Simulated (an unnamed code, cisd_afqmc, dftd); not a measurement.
Barrier from SiNH3 (SMILES N[SiH]) + H (doublet) to the saddle point below; geometries are wB97X-D3(BJ)/def2-SVP stationary points, and the saddle point found need not be the lowest.
```xyz
6

N     -0.2232    -0.8660     0.1923
Si    -0.0623     0.7589    -0.1984
H      0.7193    -1.6712     0.5041
H     -1.0700    -1.4305     0.2367
H      1.3337    -2.3295     0.7409
H      1.4517     0.8684    -0.0510
```
Charge 0, spin multiplicity 2.

Quantity: barrier height (electronic, no zero-point energy), in kcal/mol. UHF or UKS for unpaired electrons; spin-orbit terms are left out. Cores are frozen in correlated methods. Rows without X2C or -DK are non-relativistic. The Monte Carlo rows (phaseless AFQMC, CISD trial, step 0.005/hartree) carry one-sigma bars that omit the constraint's bias. Outlying blocks are dropped, and bars are widened where a walk drifts. Over all cases where full CI ran beside it in this data, AFQMC minus full CI had a median of +0.1 mEh and passed +0.4 mEh in a tenth of the cases. CBS(X,Y): correlation extrapolated as X^-3, Hartree-Fock from the larger set (Q,5: extrapolated as (X+1)exp(-9√X)). A bracket is a step between two methods taken in the basis named. Functionals run without relativity, which enters their misses. Double hybrids freeze cores in their MP2 part. 'core' is core correlation in cc-pwCVTZ (1s frozen past Ne), 'X2C' scalar relativity in cc-pVTZ-DK, both at CCSD(T). Where a partner has so few electrons that a lower coupled-cluster level is exact, that level stands in. The restricted determinant of H3NSi (N[SiH], singlet) is unstable towards broken spin symmetry in at least one set run. The UHF reference of H4NSi (saddle point or complex, doublet) is spin-contaminated (<S^2> up to 0.07 over the pure value in the sets run).

```csv
level,program,barrier height (kcal/mol)
HF/cc-pV(T+d)Z,unnamed code,27.8
HF/cc-pV(5+d)Z,unnamed code,27.9
r2SCAN-D3(BJ)/def2-TZVPD,unnamed code + dftd3,1.5
r2SCAN-D4/def2-TZVPD,unnamed code + dftd4,1.5
PBE0-D4/def2-TZVPD,unnamed code + dftd4,8.0
CAM-B3LYP-D4/def2-TZVPD,unnamed code + dftd4,8.8
wB97M-V/def2-TZVPD,unnamed code,13.3
B2GP-PLYP-D4/def2-TZVPD,unnamed code + dftd4,12.6
CCSD/cc-pV(Q+d)Z,unnamed code,15.7
CCSD/cc-pV(5+d)Z,unnamed code,15.7
"CCSD(T)/CBS(cc-pV(T+d)Z,cc-pV(Q+d)Z) + core + X2C",unnamed code,13.8
AFQMC/CISD/cc-pV(T+d)Z,cisd_afqmc,13.8 ± 0.4
"CCSD(T)/CBS(cc-pV(Q+d)Z,cc-pV(5+d)Z) + [AFQMC/CISD - CCSD(T)]/cc-pV(T+d)Z",unnamed code + cisd_afqmc,13.5 ± 0.4
```

The unnamed code is a quantum-chemistry and plane-wave program.
